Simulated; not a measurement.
Surface energy of the (110) face of fcc Pb at several levels of theory

No measured value is used here.

| level (code) | value (J/m²) |
|---|---|
| LDA | 0.50 |
| PBE | [?] |
| PBEsol | 0.44 |

Task: What belongs in the gaps?

Result: 
- PBE, value (J/m²): 0.33

Density-functional levels without +SOC have no spin–orbit coupling. Computed faces are unreconstructed. Each level is taken at its own relaxed cell. The program's density-functional and Hartree–Fock values are scalar-relativistic unless marked +SOC, with PAW data made under PBE.
